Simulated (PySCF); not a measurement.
A run for PySCF: U-HF/6-31G* on BF, a point of a bond scan (R = 2.214 Å).

```python
from pyscf import gto, scf, dft, mp
from pyscf.data.elements import chemcore

mol = gto.M(
    atom='''
    B    -0.00000000   -0.00000000   -0.81318356
    F     0.00000000    0.00000000    1.40048279
    ''',
    basis='6-31g*',
    cart=True,
    charge=0, spin=0, verbose=3, max_memory=1800)
mf = scf.UHF(mol)
mf.conv_tol = 1e-8
mf.max_cycle = 100
mf.init_guess_breaksym = True
mf.kernel()
if not mf.converged:
    mf = mf.newton().run(mf.mo_coeff, mf.mo_occ)
for _ in range(4):
    mo, _, stable, _ = mf.stability(return_status=True)
    if stable:
        break
    mf.kernel(mf.make_rdm1(mo, mf.mo_occ))
```

Output:

```
converged SCF energy = -123.908737012531  <S^2> = 2.483011e-08  2S+1 = 1
<class 'pyscf.scf.uhf.UHF'> wavefunction has an internal instability
converged SCF energy = -123.914485488667  <S^2> = 0.50373684  2S+1 = 1.7363604
<class 'pyscf.scf.uhf.UHF'> wavefunction is stable in the internal stability analysis
```

The calculation finished and met its thresholds. Its determinant has ⟨S²⟩ = 0.50, a mixture of spin states.

Cost: about 0.4 core-seconds (a rough figure).
